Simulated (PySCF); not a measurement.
# CH4Si (SMILES [CH][SiH3]): UCISD/STO-6G

Aim: the vertical ionisation energy of CH4Si at UCISD/STO-6G, from 2 runs. Input form: a Python script.

The calculation is run with PySCF 2.14.0.

7 further runs of the same task are left out: 7 set aside as unsound or not needed.

## 1. The structure to begin with

The species is CH4Si (6 atoms), meant as a triplet with charge 0. SMILES: `[CH][SiH3]`. The coordinates come from a GFN2-xTB relaxation.

Bond lengths: C1–Si2 1.808 Å, C1–H3 1.070 Å, Si2–H4 1.473 Å, Si2–H5 1.473 Å, Si2–H6 1.464 Å. Angles: C1–Si2–H4 110.4°, C1–Si2–H5 110.4°, C1–Si2–H6 109.0°, Si2–C1–H3 147.9°, H4–Si2–H5 108.7°, H4–Si2–H6 109.2°, H5–Si2–H6 109.2°.

## 2. The energy at UCISD/STO-6G

The input, run.py:

```python
# [CH][SiH3]
from pyscf import gto, scf, ci

system = gto.M(
    atom='''
C      1.261033    -1.610368     1.388193
Si    -0.489250     0.764016    -0.337486
H      2.150300    -3.426999     1.381352
H     -2.917964    -0.270609    -1.218155
H      0.966500     1.626998    -2.546444
H     -0.970601     2.916962     1.332578
''',
    charge=0,
    spin=2,
    verbose=3,
    basis='sto-6g',
    max_memory=1860,
    unit='bohr',
)

calc0 = scf.UHF(system)
calc0.conv_tol = 1e-10
calc0.kernel()
if not calc0.converged:
    calc0 = calc0.newton().run(calc0.mo_coeff, calc0.mo_occ)

cisd = ci.CISD(calc0, frozen=6)
cisd.kernel()
e_tot = cisd.e_tot
print('E = %.10f Eh' % e_tot)
```

Run with:

```console
$ OMP_NUM_THREADS=1 python run.py
```

The log of the run:

```text
WARN: HOMO -0.0309100075107329 >= LUMO -0.0587409446125886

converged SCF energy = -327.901593428528  <S^2> = 2.0317903  2S+1 = 3.0211192
E(UCISD) = -327.9879554155556  E_corr = -0.086361987027538
E = -327.9879554156 Eh
```

Wall time 0.95 s (1 thread of Arm Neoverse V1, shared host); peak memory 0.1 GiB.

## 3. The doublet cation at the same level

The input, mol.xyz:

```xyz
6
CH4Si
C      0.667310    -0.852170     0.734600
Si    -0.258900     0.404300    -0.178590
H      1.137890    -1.813490     0.730980
H     -1.544120    -0.143200    -0.644620
H      0.511450     0.860970    -1.347520
H     -0.513620     1.543590     0.705170
```

The input, job.py:

```python
from pyscf import gto, ci

system = gto.Mole()
system.atom = 'mol.xyz'
system.spin = 1
system.max_memory = 1860
system.verbose = 4
system.charge = 1
system.basis = 'sto-6g'
system.build()

calc0 = system.UHF()
calc0.conv_tol = 1e-10
calc0.kernel()
if not calc0.converged:
    calc0 = calc0.newton().run(calc0.mo_coeff, calc0.mo_occ)

cisd = ci.CISD(calc0, frozen=6)
cisd.kernel()
energy = cisd.e_tot
print('Final energy', energy)
```

Run with:

```console
$ OMP_NUM_THREADS=1 python job.py
```

The log of the run:

```text
PySCF version 2.14.0

[... 90 lines left out ...]
converged SCF energy = -327.626830920572  <S^2> = 0.75614839  2S+1 = 2.006139
[... 1 line left out ...]
******** <class 'pyscf.ci.ucisd.UCISD'> ********
CISD nocc = (np.int64(6), np.int64(5)), nmo = (12, 12)
frozen orbitals 6
max_cycle = 50
direct = 0
conv_tol = 1e-09
max_cycle = 50
max_space = 12
lindep = 0
nroots = 1
Init t2, MP2 energy = -0.0676188809767577
UCISD converged
E(UCISD) = -327.7237558717347  E_corr = -0.09692495116289684
Final energy -327.7237558717347
```

It took 1.1 s on 1 thread of Arm Neoverse V1, shared host; peak memory 0.12 GiB.

## 4. Summary of results

Level: UCISD/STO-6G, 6 core orbitals frozen.

| quantity | value |
| --- | --- |
| triplet CH4Si: total energy | -327.98796 Eh |
| triplet CH4Si: dipole moment (Hartree–Fock density) | 0.19 D |
| triplet CH4Si: HOMO energy (Hartree–Fock orbitals) (highest over α and β) | -8.98 eV |
| triplet CH4Si: LUMO energy (Hartree–Fock orbitals) (lowest over α and β) | 9.13 eV |
| triplet CH4Si: correlation energy (6 core orbitals frozen) | -86.4 mEh |
| triplet CH4Si: ⟨S²⟩ of the reference determinant | 2.032 |
| doublet cation: total energy | -327.72376 Eh |
| doublet cation: HOMO energy (Hartree–Fock orbitals) (highest over α and β) | -17.70 eV |
| doublet cation: LUMO energy (Hartree–Fock orbitals) (lowest over α and β) | -5.79 eV |
| doublet cation: correlation energy (6 core orbitals frozen) | -96.9 mEh |
| doublet cation: ⟨S²⟩ of the reference determinant | 0.756 |
| vertical ionisation energy (to the doublet cation) | 7.189 eV |

**Reading.** The vertical ionisation energy comes to 7.19 eV (694 kJ/mol). In a minimal basis such a difference can be off by several eV, whatever the method. Mulliken charges (triplet CH4Si) of the mean-field density run from -0.28 on C1 to +0.74 on Si2. Mulliken charges (doublet cation) of the mean-field density run from -0.07 on H6 to +0.76 on Si2.
